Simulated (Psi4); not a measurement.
# UPBE/6-311+G(d,p) (sweep point 5) run of SiHClF (SMILES F[SiH]Cl)

Aim: the vertical doublet–quartet gap of SiHClF at UPBE/6-311+G** (sweep point 5), from 2 runs. 

Program for the calculation: Psi4 1.11.

4 further runs of the same task are left out: 4 set aside as unsound or not needed.

## 1. The structure to begin with

SiHClF has 4 atoms, charge 0, and is taken as a doublet. SMILES: `F[SiH]Cl`. The shape is that of a GFN2-xTB optimisation.

Bond lengths: F1–Si2 1.620 Å, Si2–Cl3 2.009 Å, Si2–H4 1.445 Å. Angles: F1–Si2–Cl3 105.9°, F1–Si2–H4 102.9°, Cl3–Si2–H4 115.7°.

## 2. A single-point energy at UPBE/6-311+G(d,p) (sweep point 5)

Input file input.in:

```
memory 1600 MB

molecule m {
  0 2
  F     -0.992950    -0.342310     1.062500
  Si    -0.204890    -0.223210    -0.347440
  Cl     1.732630    -0.546640     0.075470
  H     -0.534790     1.112160    -0.790530
  units angstrom
  symmetry c1
}

set globals {
  basis 6-311+G**
  reference uks
  puream true
  scf_type pk
  dft_radial_points 75
  dft_spherical_points 302
  maxiter 150
}

E = energy('pbe')
```

Run with:

```bash
psi4 -n 1 input.in input.out
```

input.out:

```text
[...]
  Running in c1 symmetry.
[...]
  Nuclear repulsion =  141.879665378919924
[...]
  Multiplicity = 2
[...]
  Nalpha       = 21
  Nbeta        = 20
[...]
    Number of basis functions: 88
[...]
   @UKS iter   1:  -849.69942289504274   -1.16532e-01   6.52140e-03 DIIS/ADIIS
[...]
   @UKS iter   9:  -849.80174264024367   -1.60506e-08   8.30335e-07 DIIS
[...]
   @S^2 Observed:                7.513472745E-01
[...]
    Orbital Energies [Eh]
    ---------------------
    Alpha Occupied:
       1A   -100.712168     2A    -65.474621     3A    -24.259081
       4A     -9.206936     5A     -7.030847     6A     -7.024036
       7A     -7.023543     8A     -5.128386     9A     -3.540660
      10A     -3.540133    11A     -3.536591    12A     -1.102386
      13A     -0.789313    14A     -0.516271    15A     -0.424294
      16A     -0.416010    17A     -0.398300    18A     -0.353508
      19A     -0.327914    20A     -0.318432    21A     -0.209565
    Alpha Virtual:
      22A     -0.048188    23A     -0.029117    24A     -0.006888
      25A      0.023851    26A      0.038789    27A      0.047872
[...]
  @UKS Final Energy:  -849.80174264024367
   => Energetics <=
    Nuclear Repulsion Energy =            141.8796653789199240
    One-Electron Energy =               -1458.7486069310411949
    Two-Electron Energy =                 526.6699283330087837
    DFT Exchange-Correlation Energy =     -59.6027294211313006
    Empirical Dispersion Energy =           0.0000000000000000
    VV10 Nonlocal Energy =                  0.0000000000000000
    Total Energy =                       -849.8017426402436740
[...]
 Multipole Moments:
 ------------------------------------------------------------------------------------
     Multipole            Electronic (a.u.)      Nuclear  (a.u.)        Total (a.u.)
 ------------------------------------------------------------------------------------
 L = 1.  Multiply by 2.5417464519 to convert [e a0] to [Debye]
 Dipole X            :          0.7350897           -0.7707794           -0.0356898
 Dipole Y            :         -1.3429951            1.5277147            0.1847196
 Dipole Z            :          1.0936347           -1.6866096           -0.5929749
 Magnitude           :                                                    0.6221047
[...]
```

Wall time 3.9 s (1 thread of Intel Xeon 6975P-C (Granite Rapids), shared host); peak memory 0.48 GiB.

## 3. The quartet, same level

Input file clfhsi.inp:

```
memory 1600 MB

molecule molecule1 {
  0 4
  F     -0.992950    -0.342310     1.062500
  Si    -0.204890    -0.223210    -0.347440
  Cl     1.732630    -0.546640     0.075470
  H     -0.534790     1.112160    -0.790530
  units angstrom
  symmetry c1
}

set basis 6-311+G**
set reference uks
set puream true
set scf_type pk
set dft_radial_points 75
set dft_spherical_points 302
set maxiter 150

energy("pbe")
print_variables()
```

Run with:

```bash
psi4 -i clfhsi.inp -o clfhsi.out -n 1
```

clfhsi.out:

```text
[...]
  Running in c1 symmetry.
[...]
  Nuclear repulsion =  141.879665378919924
[...]
  Multiplicity = 4
[...]
  Nalpha       = 22
  Nbeta        = 19
[...]
    Number of basis functions: 88
[...]
   @UKS iter   1:  -849.31870757609829    2.64183e-01   7.40839e-03 ADIIS/DIIS
[...]
   @UKS iter  15:  -849.52439322012765   -2.79624e-09   8.29823e-07 DIIS
[...]
   @S^2 Observed:                3.752631800E+00
[...]
    Orbital Energies [Eh]
    ---------------------
    Alpha Occupied:
       1A   -100.789102     2A    -65.473996     3A    -24.284129
       4A     -9.282274     5A     -7.109757     6A     -7.101255
       7A     -7.096043     8A     -5.129112     9A     -3.541957
      10A     -3.540294    11A     -3.537784    12A     -1.125039
      13A     -0.857145    14A     -0.551825    15A     -0.461775
      16A     -0.454513    17A     -0.418714    18A     -0.399291
      19A     -0.391252    20A     -0.374335    21A     -0.219724
      22A     -0.072812
    Alpha Virtual:
      23A     -0.052549    24A     -0.022133    25A      0.010863
[...]
  @UKS Final Energy:  -849.52439322012765
   => Energetics <=
    Nuclear Repulsion Energy =            141.8796653789199240
    One-Electron Energy =               -1457.1311841627011745
    Two-Electron Energy =                 525.2596539365127910
    DFT Exchange-Correlation Energy =     -59.5325283728592396
    Empirical Dispersion Energy =           0.0000000000000000
    VV10 Nonlocal Energy =                  0.0000000000000000
    Total Energy =                       -849.5243932201276493
[...]
 Multipole Moments:
 ------------------------------------------------------------------------------------
     Multipole            Electronic (a.u.)      Nuclear  (a.u.)        Total (a.u.)
 ------------------------------------------------------------------------------------
 L = 1.  Multiply by 2.5417464519 to convert [e a0] to [Debye]
 Dipole X            :          1.7022395           -0.7707794            0.9314601
 Dipole Y            :         -1.3336080            1.5277147            0.1941067
 Dipole Z            :          1.7850999           -1.6866096            0.0984903
 Magnitude           :                                                    0.9565540
[...]
```

It took 5.4 s on 1 thread of Intel Xeon 6975P-C (Granite Rapids), shared host; peak memory 0.49 GiB.

## 4. Results

Level: UPBE/6-311+G** (sweep point 5).

| quantity | value |
| --- | --- |
| doublet: total energy | -849.80174 Eh |
| doublet: dipole moment | 1.58 D |
| doublet: HOMO energy (highest over α and β) | -5.70 eV |
| doublet: LUMO energy (lowest over α and β) | -3.97 eV |
| doublet: ⟨S²⟩ | 0.751 |
| quartet: total energy | -849.52439 Eh |
| quartet: dipole moment | 2.43 D |
| quartet: HOMO energy (highest over α and β) | -1.98 eV |
| quartet: ⟨S²⟩ | 3.753 |
| vertical energy of the quartet above the doublet | 7.547 eV |

**Reading.** At this shape the quartet lies 7.55 eV (728 kJ/mol) above the doublet.
